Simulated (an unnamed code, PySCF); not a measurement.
Molecule: pyridine, C₅H₅N, charge 0, multiplicity 1. 
Coordinates optimised at B3LYP-D3(BJ)/def2-TZVP (unnamed code):
```
C
H 1 1.0825
C 1 1.3880 2 120.72
H 3 1.0819 1 121.26 2 0.00
C 1 1.3880 2 120.72 3 180.00
H 5 1.0819 1 121.26 2 0.00
C 5 1.3902 6 120.25 1 -180.00
N 7 1.3330 5 123.50 6 180.00
C 8 1.3330 7 117.45 5 0.00
H 9 1.0850 8 116.19 7 -180.00
H 7 1.0850 8 116.19 9 -180.00
```

Property: vertical ionisation energy (to the doublet state of charge +1; each state is the SCF solution reached for its spin; the UHF <S^2> is 1.19 for the doublet (pure: 0.75); for the singlet the Hartree-Fock reference is unstable and T1 is 0.012), in eV. Valence correlation only, unless marked. Open shells are spin-unrestricted. No spin-orbit coupling. No relativistic terms. 

| level | program | vertical ionisation energy (eV) |
|---|---|---|
| HF/aug-cc-pVDZ | unnamed code | 8.37 |
| HF/aug-cc-pVTZ | unnamed code | 8.20 |
| SVWN5/def2-TZVPD | unnamed code | 9.48 |
| r2SCAN/def2-TZVPD | unnamed code | 9.33 |
| B3LYP/def2-TZVPD | unnamed code | 9.53 |
| PBE0/def2-TZVPD | unnamed code | 9.48 |
| BHLYP/def2-TZVPD | unnamed code | 9.44 |
| CAM-B3LYP/def2-TZVPD | unnamed code | 9.63 |
| wB97X-V/def2-TZVPD | unnamed code | 9.63 |
| MP2/aug-cc-pVDZ | unnamed code | 10.55 |
| RI-MP2/aug-cc-pVTZ | unnamed code | 10.28 |
| SCS-MP2/aug-cc-pVDZ | unnamed code | 10.47 |
| CCSD/aug-cc-pVDZ | unnamed code | 9.56 |
| CCSD(T)/aug-cc-pVDZ | unnamed code | 9.58 |

For comparison, minus the highest occupied orbital energy (PySCF): 8.77 eV at M06-2X/def2-TZVPD, 9.49 eV at HF/def2-TZVPD, 5.98 eV at SVWN5/def2-TZVPD.
